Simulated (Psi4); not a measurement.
# One shape, several levels: CH4FSi (SMILES [CH2][SiH2]F)

Aim: a comparison of 5 runs (UHF/STO-3G, UPBE/3-21G, U-r2SCAN/6-31G*, UN12-SX/6-31G*, U-r2SCAN/6-311G**) of CH4FSi. 

The calculation is run with Psi4 1.11.

6 further runs of the same task are left out: 6 set aside as unsound or not needed.

## 1. The system as given

CH4FSi has 7 atoms, charge 0, and is taken as a doublet. As SMILES, `[CH2][SiH2]F`. The shape is that of a PBE0-D4/def2-TZVP optimisation. This is one conformer, not always the lowest.

Bond lengths: C1–Si2 1.828 Å, Si2–F3 1.601 Å, C1–H4 1.085 Å, C1–H5 1.086 Å, Si2–H6 1.486 Å, Si2–H7 1.486 Å. Angles: C1–Si2–F3 109.0°, C1–Si2–H6 111.6°, C1–Si2–H7 111.7°, F3–Si2–H6 107.8°, F3–Si2–H7 107.6°, Si2–C1–H4 122.6°, Si2–C1–H5 122.3°, H6–Si2–H7 109.0°, H4–C1–H5 115.1°.

## 2. Energy and forces at UHF/STO-3G (run 1)

Contents of job.py:

```python
import psi4

psi4.set_memory(1600000000)
psi4.set_num_threads(1)
psi4.set_output_file('ch4fsi.out', False)

geom = psi4.geometry("""
0 2
C     -0.871900     0.281100    -0.615800
Si     0.588600    -0.157300     0.392500
F      0.652600    -1.749500     0.550500
H     -1.536000    -0.466000    -1.038500
H     -1.136000     1.310700    -0.837900
H      0.509900     0.430600     1.755300
H      1.854000     0.282500    -0.251700
symmetry c1
""")

psi4.set_options(dict(reference='uhf', puream=True, e_convergence=1e-09, d_convergence=1e-08, scf_type='pk', maxiter=200))

result, w = psi4.gradient("hf/STO-3G", return_wfn=True)
psi4.oeprop(w, "MAYER_INDICES", "DIPOLE", "MULLIKEN_CHARGES")
print('gradient / Eh bohr^-1')
print(result.np.round(6))
print(f'energy = {w.energy():.10f} Eh')
```

Command:

```sh
python job.py
```

ch4fsi.out:

```text
[...]
  Running in c1 symmetry.
[...]
  Nuclear repulsion =  107.849747886844682
[...]
  Multiplicity = 2
[...]
  Nalpha       = 17
  Nbeta        = 16
[...]
    Number of basis functions: 23
[...]
   @UHF iter   1:  -423.28471561085865   -2.32842e+00   9.65989e-03 ADIIS/DIIS
[...]
   @UHF iter  12:  -423.34060564167646   -8.41283e-12   9.23636e-09 DIIS
[...]
   @S^2 Observed:                7.664269855E-01
[...]
    Orbital Energies [Eh]
    ---------------------
    Alpha Occupied:
       1A    -68.026181     2A    -25.820224     3A    -10.971572
       4A     -6.004129     5A     -4.031020     6A     -4.029257
       7A     -4.028463     8A     -1.430852     9A     -0.903910
      10A     -0.658990    11A     -0.540917    12A     -0.502173
      13A     -0.486244    14A     -0.445245    15A     -0.396050
      16A     -0.390974    17A     -0.334332
    Alpha Virtual:
      18A      0.483519    19A      0.507046    20A      0.559488
      21A      0.577139    22A      0.730126    23A      0.784199
[...]
  @UHF Final Energy:  -423.34060564167646
   => Energetics <=
    Nuclear Repulsion Energy =            107.8497478868446819
    One-Electron Energy =                -804.9223565972038159
    Two-Electron Energy =                 273.7320030686827295
    Total Energy =                       -423.3406056416764613
  UHF NO Occupations:
  HONO-2 :   15  A 1.9982751
  HONO-1 :   16  A 1.9953599
[...]
  -Total Gradient:
     Atom            X                  Y                   Z
    ------   -----------------  -----------------  -----------------
       1        0.006369205290    -0.005265551799     0.004621704385
       2       -0.029381113363    -0.030785935350    -0.017316540856
       3       -0.000356927682     0.017250121868    -0.001568366727
       4       -0.002792173406    -0.003464176480    -0.001747993565
       5       -0.000633545191     0.005285236721    -0.000640934711
       6       -0.000973395103     0.010113653455     0.029728727079
       7        0.027767949456     0.006866651585    -0.013076595605
[...]
 Multipole Moments:
 ------------------------------------------------------------------------------------
     Multipole            Electronic (a.u.)      Nuclear  (a.u.)        Total (a.u.)
 ------------------------------------------------------------------------------------
 L = 1.  Multiply by 2.5417464519 to convert [e a0] to [Debye]
 Dipole X            :          1.6293035           -1.7037847           -0.0744812
 Dipole Y            :         -4.1580063            4.5750282            0.4170219
 Dipole Z            :          1.3938201           -1.4740759           -0.0802558
 Magnitude           :                                                    0.4311562
[...]
  Mulliken Charges: (a.u.)
   Center  Symbol    Alpha    Beta     Spin     Total
       1     C     3.78651  2.52925  1.25726 -0.31576
       2    SI     6.48918  6.61687 -0.12769  0.89395
       3     F     4.66704  4.66974 -0.00271 -0.33678
       4     H     0.42925  0.52056 -0.09131  0.05018
       5     H     0.43154  0.52255 -0.09101  0.04591
       6     H     0.59778  0.57094  0.02685 -0.16872
       7     H     0.59870  0.57008  0.02861 -0.16878
   Total alpha = 17.00000, Total beta = 16.00000, Total charge =  0.00000
  Mayer Bond Indices:
[...]
```

The script printed:

```text
gradient / Eh bohr^-1
[[ 0.006369 -0.005266  0.004622]
 [-0.029381 -0.030786 -0.017317]
 [-0.000357  0.01725  -0.001568]
 [-0.002792 -0.003464 -0.001748]
 [-0.000634  0.005285 -0.000641]
 [-0.000973  0.010114  0.029729]
 [ 0.027768  0.006867 -0.013077]]
energy = -423.3406056417 Eh
```

Wall time 1.3 s (1 thread of INTEL XEON PLATINUM 8581C at 2.30GHz (Emerald Rapids), shared host); peak memory 0.18 GiB.

## 3. Energy and forces at UPBE/3-21G (run 2)

Contents of calc.in:

```
memory 1600 mb

molecule geom {
  0 2
  C     -0.871900     0.281100    -0.615800
  Si     0.588600    -0.157300     0.392500
  F      0.652600    -1.749500     0.550500
  H     -1.536000    -0.466000    -1.038500
  H     -1.136000     1.310700    -0.837900
  H      0.509900     0.430600     1.755300
  H      1.854000     0.282500    -0.251700
  symmetry c1
}

set {
  basis                3-21G
  reference            uks
  puream               true
  e_convergence        1e-09
  d_convergence        1e-08
  scf_type             pk
  dft_radial_points    99
  dft_spherical_points 590
  maxiter              200
}

e, wfn = gradient('pbe', return_wfn=True)
oeprop(wfn, 'LOWDIN_CHARGES', 'WIBERG_LOWDIN_INDICES', 'MAYER_INDICES')
```

Command:

```sh
psi4 -n 1 calc.in calc.out
```

calc.out:

```text
[...]
  Running in c1 symmetry.
[...]
  Nuclear repulsion =  107.849747886844682
[...]
  Multiplicity = 2
[...]
  Nalpha       = 17
  Nbeta        = 16
[...]
    Number of basis functions: 39
[...]
   @UKS iter   1:  -427.05080432251447   -3.22988e-01   1.47604e-02 DIIS/ADIIS
[...]
   @UKS iter  12:  -427.20757894599689    1.70530e-13   3.73026e-09 DIIS
[...]
   @S^2 Observed:                7.529761919E-01
[...]
    Orbital Energies [Eh]
    ---------------------
    Alpha Occupied:
       1A    -64.982332     2A    -24.111061     3A     -9.855331
       4A     -5.058494     5A     -3.473078     6A     -3.468962
       7A     -3.468515     8A     -1.059020     9A     -0.633801
      10A     -0.483292    11A     -0.397698    12A     -0.367741
      13A     -0.365094    14A     -0.356810    15A     -0.289512
      16A     -0.284797    17A     -0.202603
    Alpha Virtual:
      18A      0.009344    19A      0.065832    20A      0.095055
      21A      0.126372    22A      0.145198    23A      0.161770
      24A      0.270661    25A      0.275932    26A      0.338981
[...]
  @UKS Final Energy:  -427.20757894599689
   => Energetics <=
    Nuclear Repulsion Energy =            107.8497478868446819
    One-Electron Energy =                -805.7324721363913795
    Two-Electron Energy =                 308.5785368282009813
    DFT Exchange-Correlation Energy =     -37.9033915246511199
    Empirical Dispersion Energy =           0.0000000000000000
    VV10 Nonlocal Energy =                  0.0000000000000000
    Total Energy =                       -427.2075789459968860
[...]
 Multipole Moments:
 ------------------------------------------------------------------------------------
     Multipole            Electronic (a.u.)      Nuclear  (a.u.)        Total (a.u.)
 ------------------------------------------------------------------------------------
 L = 1.  Multiply by 2.5417464519 to convert [e a0] to [Debye]
 Dipole X            :          1.4688392           -1.7037847           -0.2349455
 Dipole Y            :         -4.0336510            4.5750282            0.5413772
 Dipole Z            :          1.2756264           -1.4740759           -0.1984495
 Magnitude           :                                                    0.6226322
[...]
  -Total Gradient:
     Atom            X                  Y                   Z
    ------   -----------------  -----------------  -----------------
       1        0.006897120554    -0.005589231262     0.004945958773
       2       -0.004036514040    -0.032634008424    -0.000313900909
       3       -0.002522810777     0.053914672892    -0.005595733450
       4        0.004160515370     0.005176862638     0.002661887241
       5        0.001635739176    -0.007177112732     0.001370055502
       6        0.001065527672    -0.007293921890    -0.007679526671
       7       -0.007233503904    -0.006337178004     0.004577383367
[...]
```

It took 10 s on 1 thread of INTEL XEON PLATINUM 8581C at 2.30GHz (Emerald Rapids), shared host; peak memory 0.58 GiB.

Runs 3 to 4 aren't shown in full; the table further down has their settings and results.

## 4. A single-point energy at U-r2SCAN/6-311G(d,p) (sfX2C, density fitting) (run 5)

Contents of job.in:

```
memory 1600 mb

molecule molecule1 {
  0 2
  C     -0.871900     0.281100    -0.615800
  Si     0.588600    -0.157300     0.392500
  F      0.652600    -1.749500     0.550500
  H     -1.536000    -0.466000    -1.038500
  H     -1.136000     1.310700    -0.837900
  H      0.509900     0.430600     1.755300
  H      1.854000     0.282500    -0.251700
  units angstrom
  no_reorient
  no_com
}

set reference uks
set scf_type disk_df
set orbital_optimizer_package ooo
set relativistic x2c

result = energy("r2scan/6-311G**")
```

Command:

```sh
psi4 -i job.in -o job.out -n 1
```

job.out:

```text
[...]
  Running in c1 symmetry.
[...]
  Nuclear repulsion =  107.849747886844682
[...]
  Multiplicity = 2
[...]
  Nalpha       = 17
  Nbeta        = 16
[...]
    Number of basis functions: 86
[...]
    WARNING: The X2C and Dirac Hamiltonians have substatially different eigenvalues!
             This is probably caused by the recontraction of the basis set.
[...]
   @DF-UKS iter   1:  -430.23367732490999   -4.30234e+02   8.48705e-03 ADIIS+DIIS
[...]
   @DF-UKS iter  10:  -430.45371646836628   -9.97317e-08   7.62766e-07 Converged
[...]
   @S^2 Observed:                7.557311761E-01
[...]
    Orbital Energies [Eh]
    ---------------------
    Alpha Occupied:
       1A    -65.962423     2A    -24.477229     3A    -10.057372
       4A     -5.253210     5A     -3.572618     6A     -3.568257
       7A     -3.567977     8A     -1.142059     9A     -0.674201
      10A     -0.508717    11A     -0.424068    12A     -0.402297
      13A     -0.400835    14A     -0.387052    15A     -0.322738
      16A     -0.319124    17A     -0.232636
    Alpha Virtual:
      18A      0.001558    19A      0.045806    20A      0.068874
      21A      0.100928    22A      0.108568    23A      0.120283
      24A      0.152872    25A      0.229703    26A      0.262789
[...]
  @DF-UKS Final Energy:  -430.45371646836924
   => Energetics <=
    Nuclear Repulsion Energy =            107.8497478868446819
    One-Electron Energy =                -809.7339461317365021
    Two-Electron Energy =                 309.8196644124665795
    DFT Exchange-Correlation Energy =     -38.3891826359439321
    Empirical Dispersion Energy =           0.0000000000000000
    VV10 Nonlocal Energy =                  0.0000000000000000
    Total Energy =                       -430.4537164683692367
[...]
 Multipole Moments:
 ------------------------------------------------------------------------------------
     Multipole            Electronic (a.u.)      Nuclear  (a.u.)        Total (a.u.)
 ------------------------------------------------------------------------------------
 L = 1.  Multiply by 2.5417464519 to convert [e a0] to [Debye]
 Dipole X            :        -16.4622081           16.2030787           -0.2591294
 Dipole Y            :         28.3845426          -27.7852101            0.5993324
 Dipole Z            :        -12.2783334           12.0600432           -0.2182902
 Magnitude           :                                                    0.6884751
[...]
```

It took 11 s on 1 thread of INTEL XEON PLATINUM 8581C at 2.30GHz (Emerald Rapids), shared host; peak memory 0.92 GiB.

## 5. All runs side by side

| run | level | integration grid | task | energy (Eh) | dipole moment (D) | HOMO energy (eV) | LUMO energy (eV) | wall time |
| --- | --- | --- | --- | --- | --- | --- | --- | --- |
| 1 | UHF/STO-3G | – | gradient | -423.340606 | 1.10 | -9.10 | 8.23 | 1.3 s |
| 2 | UPBE/3-21G | 99 radial × 590 angular | gradient | -427.207579 | 1.58 | -5.51 | -3.28 | 10 s |
| 3 | U-r2SCAN/6-31G* (spherical functions) | 99 radial × 590 angular | energy | -429.722537 | 1.63 | -6.13 | -2.73 | 23 s |
| 4 | UN12-SX/6-31G* (density fitting, Cartesian functions) | 75 radial × 302 angular | properties | -429.732060 | 1.70 | -6.52 | -2.65 | 4.8 s |
| 5 | U-r2SCAN/6-311G** (sfX2C, density fitting) | 75 radial × 302 angular | energy | -430.453716 | 1.75 | -6.33 | -3.08 | 11 s |

## 6. Outcome

| quantity | value |
| --- | --- |
| run 5: total energy | -430.45372 Eh |
| run 5: dipole moment | 1.75 D |
| run 5: HOMO energy (highest over α and β) | -6.33 eV |
| run 5: LUMO energy (lowest over α and β) | -3.08 eV |
| run 5: ⟨S²⟩ | 0.756 |

In words: The dipole moment (its size) runs from 1.10 D (UHF/STO-3G) to 1.75 D (U-r2SCAN/6-311G**). The two ends differ in method and basis and Hamiltonian. Totals of different functionals can't be ranked against each other. Some runs of one species differ in core potentials or relativity; totals across that change don't compare. In run 1 the basis is minimal, so the values are rough. All runs together took 51 s, the longest 23 s.
